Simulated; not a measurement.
## One arrangement of a pair

The pair of CH4 (SMILES C, atoms 1–5) and CH2O2 (SMILES OC=O, atoms 6–10), both closed shells, in one local arrangement (a lower one may exist), relaxed at PBE0-D4/def2-TZVP:

```
10
angstrom
C 0.0193 -0.0828 -1.9472
H 0.1794 -1.1192 -1.6497
H 0.4034 0.0647 -2.9561
H 0.5413 0.5806 -1.2582
H -1.0477 0.1405 -1.9336
O 0.5395 0.8192 1.6502
C -0.3348 -0.1715 1.8466
O -0.4097 -0.8329 2.8382
H 1.0816 0.8872 2.4506
H -0.9723 -0.2857 0.9592
```

Computed with an electronic-structure code (basis: def2-TZVPPD, with def2-QZVPPD for the basis limit); correlated methods freeze the cores. B3LYP uses VWN-RPA correlation. Extrapolation: Hartree–Fock as exp(−7.88 √X), correlation as X^−2.97. Interaction energies count from these two fragments, frozen as in the pair, with the counterpoise correction; negative means bound.

**Question.** What is the interaction energy by CCSD(T) at an estimated basis limit (MP2 extrapolated from triple and quadruple zeta, plus CCSD(T) − MP2 in triple zeta)? (To be estimated.)

**Answer.** The calculation gives: -0.80 kcal/mol. Hartree–Fock alone gives 0.23 kcal/mol at the basis limit, so without correlation the pair would not bind at this distance. It counts from the two fragments frozen as in the pair.

The same quantity by other methods in triple zeta, and each one's difference from that estimate:
```json
{"method": "PBE-D4", "E_int (kcal/mol)": "-0.89", "difference": "-0.09"}
{"method": "revPBE-D4", "E_int (kcal/mol)": "-0.62", "difference": "0.18"}
{"method": "BLYP-D4", "E_int (kcal/mol)": "-0.48", "difference": "0.32"}
{"method": "r2SCAN-D4", "E_int (kcal/mol)": "-0.70", "difference": "0.10"}
{"method": "B97M-V", "E_int (kcal/mol)": "-0.70", "difference": "0.10"}
{"method": "PBE0-D4", "E_int (kcal/mol)": "-0.83", "difference": "-0.03"}
{"method": "B3LYP-D4", "E_int (kcal/mol)": "-0.65", "difference": "0.15"}
{"method": "HSE06-D4", "E_int (kcal/mol)": "-0.83", "difference": "-0.03"}
{"method": "wB97X-V", "E_int (kcal/mol)": "-0.79", "difference": "0.01"}
{"method": "wB97M-V", "E_int (kcal/mol)": "-0.69", "difference": "0.11"}
{"method": "B2PLYP", "E_int (kcal/mol)": "-0.18", "difference": "0.62"}
{"method": "HF", "E_int (kcal/mol)": "0.24", "difference": "1.04"}
{"method": "MP2", "E_int (kcal/mol)": "-0.66", "difference": "0.14"}
{"method": "CCSD", "E_int (kcal/mol)": "-0.57", "difference": "0.23"}
{"method": "CCSD(T)", "E_int (kcal/mol)": "-0.70", "difference": "0.10"}
```
Differences are method less estimate.

**Question.** Which atoms make the shortest contact between the fragments?

**Answer.** H4 and H10, 2.82 Å apart.

Basis-set superposition shift (counterpoise-corrected less uncorrected): CCSD(T) 0.23; MP2 0.23; HF 0.02; PBE0-D4 0.03; wB97M-V 0.03 kcal/mol.

T1 diagnostic: at most 0.017.

For scale, one of the runs: CCSD(T)/def2-TZVPPD, 256 basis functions, launched by `dft run in.yaml --threads 4 --pin off --events-out ev --progress --plain --max-ram 9574MiB`. Hardware: 4 CPU threads of an AMD EPYC 9R45, shared host. Wall time 33 s; peak host memory 6.1 GiB.
